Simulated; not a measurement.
Compare A (`C1C[C@H]2C[C@@H]12`) with its isomer B (`C=CC1CC1`).

Computed with an electronic-structure code on PBE0-D4/def2-TZVP structures; ΔE is electronic, products minus reactants. CCSD(T)/CBS adds triple-zeta CCSD(T) − MP2 to the extrapolated MP2 energy (def2 sets, frozen cores). Functionals use def2-TZVPP. B3LYP here is the variant with VWN-RPA as its local correlation; programs differ in this. Each species was taken in one conformer, which may not be the lowest.

A:

Z-matrix (Å, degrees):
```
C
C 1 1.522
C 1 1.553 2 89.4
H 1 1.094 2 115.8 3 -120.1
H 1 1.090 2 113.2 3 113.6
C 2 1.492 1 109.9 3 57.4
C 2 1.522 1 90.6 3 0.0
H 2 1.083 1 125.8 3 -141.4
H 3 1.090 1 111.9 2 114.8
H 3 1.094 1 117.1 2 -118.9
H 6 1.087 2 120.0 1 31.7
H 6 1.084 2 115.4 1 175.3
H 7 1.083 2 128.9 1 -139.4
```

B:

Z-matrix (Å, degrees):
```
C
C 1 1.467
C 1 1.507 2 119.4
C 1 1.507 2 119.4 3 -69.2
H 1 1.085 2 115.1 3 145.4
C 2 1.327 1 125.2 3 -145.5
H 2 1.090 1 115.6 3 34.5
H 3 1.083 1 117.6 2 142.4
H 3 1.083 1 117.2 2 -0.2
H 4 1.083 1 117.2 2 0.2
H 4 1.083 1 117.6 2 -142.4
H 6 1.083 2 121.5 1 -180.0
H 6 1.085 2 121.4 1 0.0
```

Task: Which isomer does CCSD(T)/CBS put lower? Give the gap. (Estimate.)

Result: The calculation gave: B, by 6.7 kcal/mol.

Task: Give E(B) − E(A) in kcal/mol with HF/def2-TZVPP, PBE-D4, B2PLYP, ωB97M-V, BLYP-D4, LDA (SPW92), B3LYP. (Best estimate.)

Result: the program gave: HF/def2-TZVPP -11.3, PBE-D4 -5.8, B2PLYP -9.0, ωB97M-V -5.5, BLYP-D4 -12.1, LDA (SPW92) -1.4, B3LYP -10.8. None reverses the order clearly.

Task: Does the order hold for the free energy at 298.15 K (harmonic terms from PBE0-D4)? (Estimate.)

Result: The calculation gave: Yes: G(B) − G(A) = -8.7 kcal/mol, for one conformer each.

Largest T1 diagnostic: 0.010.

In def2-TZVPP, CCSD(T) changes the Hartree–Fock value by +4.7 kcal/mol (the triples alone add −0.1 kcal/mol) and MP2 changes it by +6.7 kcal/mol. Leaving LDA and LC-ωPBE aside and taking each functional with its dispersion term where it has one, the values, not all of them listed here, spread over 9.2 kcal/mol, from BLYP-D4 to PBE-QIDH. LDA lies +4.8 kcal/mol from PBE without D4.

Wall times of runs on species here (13 atoms): BLYP-D4/def2-TZVPP single point (2 runs), 2.3 to 2.4 s each; PBE-D4/def2-TZVPP single point (2 runs), 2.8 to 3.2 s each; PBE0-D4/def2-TZVPP single point (2 runs), 2.8 to 4.5 s each; wB97M-V/def2-TZVPP single point (2 runs), 11 to 12 s each; PBE0-D4/def2-TZVP relaxation (2 runs), 18 to 24 s each; PBE0-D4/def2-TZVP vibrational analysis (2 runs), 95 s to 3 min each. They ran on 4 threads of Arm Neoverse V1 or Intel Xeon Platinum 8259CL. The hosts were shared with other jobs. The program was a development build.
